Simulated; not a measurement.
C₃H₄ClNO (`ClC1=NCCO1`). Total charge 0; spin multiplicity 1. All single points use the PBE0-D4/def2-TZVP geometry.

```xyz
10

Cl   -0.784    2.898    0.636
C    -0.355    1.273    0.383
N    -0.244    0.404    1.284
C     0.141   -0.823    0.593
C     0.202   -0.436   -0.899
O    -0.132    0.966   -0.906
H    -0.595   -1.605    0.792
H     1.103   -1.172    0.975
H    -0.529   -0.958   -1.517
H     1.193   -0.547   -1.341
```

(1) What is the dipole moment at ωB97M-V/def2-TZVPP? (Best estimate.)

(2) And with PBE, r2SCAN, B3LYP? (Estimate.)

(3) Give the Mulliken charges with ωB97M-V, r2SCAN, PBE in def2-TZVPP. (Estimate.)

Answers

(1) Computed: 2.71 D, with components (0.69, -2.10, -1.57) D in this frame, pointing from negative to positive charge.

(2) Computed: PBE 2.63 D, r2SCAN 2.73 D, B3LYP 2.72 D.

(3) The calculation gave: 
```
atom  ωB97M-V  r2SCAN    PBE
 Cl1     0.00   -0.04  -0.03
  C2     0.16    0.23   0.11
  N3    -0.22   -0.29  -0.18
  C4    -0.07    0.10  -0.03
  C5    -0.04    0.09  -0.01
  O6    -0.24   -0.26  -0.19
  H7     0.10    0.04   0.08
  H8     0.10    0.04   0.08
  H9     0.11    0.05   0.09
 H10     0.11    0.05   0.09
```

B3LYP here is the variant with VWN-RPA as its local correlation; programs differ in this.

Wall-clock times of runs on this molecule (10 atoms): PBE0-D4/def2-TZVPP single point, 3.7 s; B97M-V/def2-TZVPP single point, 10 s; wB97M-V/def2-TZVPP single point, 12 s; PBE0-D4/def2-TZVP relaxation, 26 s; PBE0-D4/def2-TZVP vibrational analysis, 2.5 min. They ran on 4 threads of Arm Neoverse V2. The hosts were shared, so the times are rough. The program was a development build.
